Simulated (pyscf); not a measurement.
## Concerted two-bond exchange: :HSi–AsH₂ (SMILES [SiH][AsH2]) [singlet] + H₂O (SMILES O) -> O=SiH–AsH₂ (SMILES O=[SiH][AsH2]) + H₂ (SMILES [H][H])

Gas phase, singlet surface, charge 0. Bonds broken: O6–H7, O6–H8. Bonds formed: Si2–O6, H7–H8. Structures and frequencies: ωB97X-D3(BJ)/def2-SVP in PySCF.

Transition state (Å):

```xyz
8

As     0.4034     1.8160     0.0855
Si    -0.8195    -0.1135    -0.4167
H     -0.7878     2.7190     0.3428
H      0.5366     2.2356    -1.3692
H      0.1296    -0.9602    -1.2219
O     -1.1834    -0.8645     1.0557
H     -0.8980    -1.8057     1.3183
H     -0.1167    -1.3700     2.1979
```

One imaginary mode, 1394i cm⁻¹; descent along it reached the two sides named, in the forms told below.

```tsv
bond	change	reactant side (Å)	saddle	product side
O6–H7	breaks	0.968	1.018	2.358
O6–H8	breaks	0.971	1.643	3.1
Si2–O6	forms	2.103	1.692	1.532
H7–H8	forms	1.565	1.255	0.763
```

Electronic energies relative to the separated reactants (kcal/mol):

```csv
level,barrier,reaction energy,reverse barrier
ωB97X-D3(BJ)/def2-TZVP,56.7,-25.9,82.6
PBE/def2-TZVP,32.8,-25.5,58.3
r²SCAN/def2-TZVP,35.7,-28.8,64.5
B3LYP-D3(BJ)/def2-TZVP,41.7,-25.7,67.4
PBE0-D3(BJ)/def2-TZVP,44.3,-22.3,66.6
M06-2X/def2-TZVP,53.6,-22.0,75.7
ωB97M-D3(BJ)/def2-TZVP,55.1,-22.9,78.0
HF/def2-TZVP,87.2,-16.5,103.7
```

With ωB97M-D3(BJ)/def2-TZVP energies and thermal terms (ideal gas, 1 atm, RRHO with modes under 100 cm⁻¹ raised to 100, one conformer, R ln 2 for chiral ones without a mode under 150 cm⁻¹), in kcal/mol:

```csv
T (K),ΔH‡,ΔG‡,ΔH,ΔG
298,50.8,61.4,-26.7,-24.2
600,51.2,72.0,-26.0,-21.9
900,52.2,82.2,-25.1,-20.1
1200,53.3,92.1,-24.4,-18.5
```

On the reactant side the descent ends in an adduct with a O–Si contact, 17.1 kcal/mol under the separated species and 73.8 kcal/mol under the saddle at ωB97X-D3(BJ)/def2-TZVP. What is counted as formed (O–Si) is already present as a longer contact in the reactant adduct; forming that adduct is a step of its own. From the product side, [O=SiH]• + AsH₂• + H₂ lies, by one bond made or cut, 15.5 kcal/mol under this saddle at ωB97M-D3(BJ)/def2-TZVP. The same reactants have a lower exit, to HO–Si:–AsH₂ [singlet] + H₂ (barrier +6.5 kcal/mol at ωB97M-D3(BJ)/def2-TZVP, against +55.1 kcal/mol here). :HSi–AsH₂ [singlet] lies 16.8 kcal/mol over its isomer H₂Si=AsH (electronic energy, ωB97M-D3(BJ)/def2-TZVP). O=SiH–AsH₂ lies 12.2 kcal/mol over its isomer HO–SiH=AsH (electronic energy, ωB97M-D3(BJ)/def2-TZVP). This is the saddle that the search found; another between the same sides may lie lower. A restricted solution here is unstable towards spin polarisation, so biradical character is likely and single-reference numbers are less safe. Elements up to Kr have no core potential and no relativistic terms here.
